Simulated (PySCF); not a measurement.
These 3 structures share the formula C9H10N2. Method used: PySCF, PBE0-D3(BJ)/def2-SVP geometry optimisation, gas phase. One conformer each; no zero-point energy, no entropy. No frequencies were run at this level. Point groups hold within 0.08 Å.

Question: Rank from lowest to highest electronic energy at this level (kJ/mol).
A. `[CH3:1][CH2:2][n:3]1[n:4][cH:5][c:6]2[cH:7][cH:8][cH:9][cH:10][c:11]12` with C1–C2–N3–N4 -90°
B. `CN(C)c1ccc(C#N)cc1` (DMABN)
C. `[CH3:1][CH2:2][c:3]1[cH:4][cH:5][cH:6][n:7]2[cH:8][cH:9][n:10][c:11]12` with C1–C2–C3–C4 107°

Answer: C (0.0), A (25.1), B (88.7).

As drawn, the highest has a C≡N group, which the lowest lacks.

| SMILES | E (Eh) | E rel (kJ/mol) | dipole (D) | point group | A, B, C (MHz) |
| --- | --- | --- | --- | --- | --- |
| CCc1cccn2ccnc12 | -457.64480 | 0.0 | 2.81 | C1 | 1669, 1191, 734.1 |
| CCn1ncc2ccccc21 | -457.63526 | 25.1 | 1.74 | C1 | 2147, 947.8, 699.1 |
| CN(C)c1ccc(C#N)cc1 | -457.61103 | 88.7 | 7.65 | near C2v | 3474, 579.8, 500.0 |

Time and hardware: 3 timed runs behind this (PBE0-D3(BJ)/def2-SVP geometry optimisation; inputs of 21 atoms) took 62 s to 6.3 min of wall time each, on 1 to 2 threads of AMD EPYC 9R45 or Intel Xeon Platinum 8488C (where recorded). Some hosts were shared with other jobs, which can slow a run.
